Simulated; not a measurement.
Band gap (eV) of solids built of layers or, for trigonal Se, of helical chains, at two levels: PBE (plane waves, PAW), and dielectric-dependent PBE hybrid (PAW).

```
solid                  PBE  dielectric-dependent PBE hybrid  shift (eV)
--------------------  ----  -------------------------------  ----------
1T (CdI2-type) MgI₂   3.49                             5.04       +1.55
tetradymite Bi₂Se₃    0.21                             0.38       +0.17
tetradymite Bi₂Te₃    0.29                             0.36       +0.07
1T (CdI2-type) SnSe₂  0.53                             0.95       +0.42
trigonal Se           1.02                             1.51       +0.49
litharge SnO          0.06                             0.55       +0.49
1T (CdI2-type) PbI₂   2.22                             3.08       +0.86
1T (CdI2-type) ZrSe₂  0.24                             0.60       +0.36
litharge PbO          1.20                             1.99       +0.79
1T (CdI2-type) SnS₂   1.38                             2.18       +0.80
```

The shifts run from +0.07 eV to +1.55 eV, with a median of +0.49 eV.

Of 10 rows, dielectric-dependent PBE hybrid is the larger in 10 and the smaller in 0.

The program's runs of these crystals have no spin polarisation.

Density-functional gaps are differences of (generalised) Kohn–Sham levels.

Spin–orbit coupling is included only where a level's name says +SOC; with heavier elements it mostly lowers gaps and can invert bands. Cells: PBE at the measured cell for 7 of them, at the measured cell (atoms relaxed with PBEsol) for 3 of them; dielectric-dependent PBE hybrid at the measured cell for 7 of them, at the measured cell (atoms relaxed with PBEsol) for 3 of them. The program's density-functional and Hartree–Fock values are scalar-relativistic unless marked +SOC, with PAW data made under PBE.
